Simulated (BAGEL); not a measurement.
# BH3 (borane): FCI/3-21G (density fitting with qzvpp-jkfit)

Aim: the energy change on altering one bond length of BH3 (borane) at FCI/3-21G (density fitting with qzvpp-jkfit), from 2 runs. 

Program for the calculation: BAGEL 1.2.2.

15 further runs of the same task are left out: 15 set aside as unsound or not needed.

## (1) Starting point

BH3: 4 atoms, total charge 0, spin state singlet. As SMILES, `B`. Geometry: relaxed at PBE0-D4/def2-TZVP.

Bond lengths: B1–H2 1.193 Å, B1–H3 1.193 Å, B1–H4 1.193 Å. Angles: H2–B1–H3 120.0°, H2–B1–H4 120.0°, H3–B1–H4 120.0°.

## (2) A single-point energy at FCI/3-21G (density fitting with qzvpp-jkfit)

input.json reads:

```json
{ "bagel" : [

{
  "title" : "molecule",
  "basis" : "3-21g",
  "df_basis" : "qzvpp-jkfit",
  "angstrom" : true,
  "geometry" : [
    { "atom" : "B", "xyz" : [    0.013900,   -0.015100,   -0.005100 ] },
    { "atom" : "H", "xyz" : [    0.982200,    0.381700,    0.568800 ] },
    { "atom" : "H", "xyz" : [   -0.276200,   -1.171800,    0.043000 ] },
    { "atom" : "H", "xyz" : [   -0.664400,    0.744900,   -0.626900 ] }
  ]
},
{ "title" : "hf" },
{ "title" : "fci", "nstate" : 1, "ncore" : 1 }

]}
```

Command:

```
$ BAGEL_NUM_THREADS=1 BAGEL input.json > input.out
```

Output:

```text
* using 1 threads per process

  ===============================================================
  ===============================================================

  *** Geometry ***

  { "atom" : "B", "xyz" : [      0.026267,     -0.028535,     -0.009638 ] },
  { "atom" : "H", "xyz" : [      1.856089,      0.721308,      1.074876 ] },
  { "atom" : "H", "xyz" : [     -0.521942,     -2.214381,      0.081258 ] },
  { "atom" : "H", "xyz" : [     -1.255534,      1.407657,     -1.184669 ] },

  Number of auxiliary basis functions:      129

  Since a DF basis is specified, we compute 2- and 3-index integrals:
    o Being stored without compression. Storage requirement is 0.000 GB

  Number of basis functions:       15
  Number of electrons      :        8

    * METHOD: MOLECULE                             0.01

  *** RHF ***

  === Nuclear Repulsion ===
     7.4188382348

      * DIIS with orbital gradients will be used.

  === RHF iteration (3-21g) ===
      0        -26.22337676          0.02186834           0.00
      1        -26.23639178          0.00530618           0.00
      2        -26.23726320          0.00037191           0.00
      3        -26.23726923          0.00007064           0.00
      4        -26.23726952          0.00000403           0.00
      5        -26.23726952          0.00000025           0.00
      6        -26.23726952          0.00000001           0.00
    * SCF iteration converged.

    * Permanent dipole moment:
           (   -0.000035,     0.000020,     0.000080) a.u.

    * METHOD: HF                                   0.02

  ---------------------------
        FCI calculation
  ---------------------------

  Performs exactly the same way as Knowles & Handy 1984 CPL

  o alpha-beta strings
      length:           728
  o size of the space
      determinant space:  132496
      spin-adapted space: 41405

  o single displacement lists (alpha)
      length:         13104
  o single displacement lists (beta)
      length:         13104
 Constructing space of all determinants that can formed by removing 1 electron from 3 alpha and 3 beta electrons.

 Space is made up of 4 determinants.
  o forming links

     guess   0:   closed 111...........       open ..............

  === FCI iteration ===

      0  0       -26.23726952     1.04e-03      0.10
      1  0       -26.30556279     3.00e-04      0.09
      2  0       -26.30977841     8.11e-05      0.09
      3  0       -26.31007347     2.11e-05      0.09
      4  0       -26.31009426     5.85e-06      0.10
      5  0       -26.31009582     1.64e-06      0.10
      6  0       -26.31009594     4.92e-07      0.09
      7  0       -26.31009595     1.37e-07      0.09
      8  0       -26.31009595     3.46e-08      0.10
      9  0       -26.31009595     8.63e-09      0.10
     10  0       -26.31009595     2.13e-09      0.10
     11  0       -26.31009595     5.49e-10      0.10
     12  0       -26.31009595     1.34e-10      0.10
     13  0 *     -26.31009595     3.22e-11      0.09

     * ci vector, state   0, <S^2> = -0.0000
       222...........    -0.9791598877
       .222..........     0.0542360994

    * METHOD: FCI                                  1.38

  ===============================================================
```

Wall time 1.6 s (1 thread of Arm Neoverse V2, shared host); peak memory 0.11 GiB.

## (3) The distorted shape, same level

fci.json reads:

```json
{ "bagel" : [

{
  "title" : "molecule",
  "basis" : "3-21g",
  "df_basis" : "qzvpp-jkfit",
  "angstrom" : "true",
  "geometry" : [
    { "atom" : "B", "xyz" : [       0.158940,       0.563211,      -0.029148 ] },
    { "atom" : "H", "xyz" : [       1.127240,       0.960011,       0.544752 ] },
    { "atom" : "H", "xyz" : [      -0.276200,      -1.171800,       0.043000 ] },
    { "atom" : "H", "xyz" : [      -0.519360,       1.323211,      -0.650948 ] }
  ]
},

{
  "title" : "hf"
},

{
  "title" : "fci",
  "nstate" : 1,
  "ncore" : 1
}

]}
```

Command:

```
$ BAGEL_NUM_THREADS=1 BAGEL fci.json > fci.out
```

Output:

```text
* using 1 threads per process

  ===============================================================
  ===============================================================

  *** Geometry ***

  { "atom" : "B", "xyz" : [      0.300353,      1.064315,     -0.055082 ] },
  { "atom" : "H", "xyz" : [      2.130175,      1.814158,      1.029432 ] },
  { "atom" : "H", "xyz" : [     -0.521942,     -2.214381,      0.081258 ] },
  { "atom" : "H", "xyz" : [     -0.981448,      2.500506,     -1.230113 ] },

  Number of auxiliary basis functions:      129

  Since a DF basis is specified, we compute 2- and 3-index integrals:
    o Being stored without compression. Storage requirement is 0.000 GB

  Number of basis functions:       15
  Number of electrons      :        8

    * METHOD: MOLECULE                             0.01

  *** RHF ***

  === Nuclear Repulsion ===
     6.5748026544

      * DIIS with orbital gradients will be used.

  === RHF iteration (3-21g) ===
      0        -26.14424769          0.02408992           0.00
      1        -26.16210221          0.00673982           0.00
      2        -26.16353294          0.00126528           0.00
      3        -26.16359297          0.00014739           0.00
      4        -26.16359410          0.00001076           0.00
      5        -26.16359411          0.00000153           0.00
      6        -26.16359411          0.00000015           0.00
      7        -26.16359411          0.00000003           0.00
      8        -26.16359411          0.00000000           0.00
    * SCF iteration converged.

    * Permanent dipole moment:
           (   -0.086423,    -0.344471,     0.014386) a.u.

    * METHOD: HF                                   0.02

  ---------------------------
        FCI calculation
  ---------------------------

  Performs exactly the same way as Knowles & Handy 1984 CPL

  o alpha-beta strings
      length:           728
  o size of the space
      determinant space:  132496
      spin-adapted space: 41405

  o single displacement lists (alpha)
      length:         13104
  o single displacement lists (beta)
      length:         13104
 Constructing space of all determinants that can formed by removing 1 electron from 3 alpha and 3 beta electrons.

 Space is made up of 4 determinants.
  o forming links

     guess   0:   closed 111...........       open ..............

  === FCI iteration ===

      0  0       -26.16359411     1.02e-03      0.09
      1  0       -26.24142347     3.61e-04      0.09
      2  0       -26.24867222     1.23e-04      0.09
      3  0       -26.24944376     3.71e-05      0.09
      4  0       -26.24951763     1.09e-05      0.09
      5  0       -26.24952365     3.09e-06      0.09
      6  0       -26.24952414     9.34e-07      0.09
      7  0       -26.24952418     2.96e-07      0.09
      8  0       -26.24952419     9.13e-08      0.09
      9  0       -26.24952419     2.50e-08      0.09
     10  0       -26.24952419     6.62e-09      0.10
     11  0       -26.24952419     1.73e-09      0.10
     12  0       -26.24952419     4.42e-10      0.10
     13  0       -26.24952419     1.12e-10      0.10
     14  0 *     -26.24952419     3.79e-11      0.09

     * ci vector, state   0, <S^2> = 0.0000
       222...........     0.9636169875
       22..2.........    -0.1692927889
       .222..........    -0.0545863128

    * METHOD: FCI                                  1.46

  ===============================================================
```

Run time: 1.6 s. Hardware: 1 thread of Arm Neoverse V2, shared host; peak memory 0.11 GiB.

## (4) Results

Level: FCI/3-21G (density fitting with qzvpp-jkfit), 1 core orbital frozen.

```
                                                         quantity         value
                                        first shape: total energy  -26.31010 Eh
                                    distorted shape: total energy  -26.24952 Eh
energy change with the B1–H3 bond stretched from 1.193 to 1.790 Å      1.648 eV
```

With the B1–H3 bond stretched from 1.193 to 1.790 Å the energy rises by 1.65 eV (159 kJ/mol). The first shape isn't relaxed at this level, so the change isn't measured from a minimum.
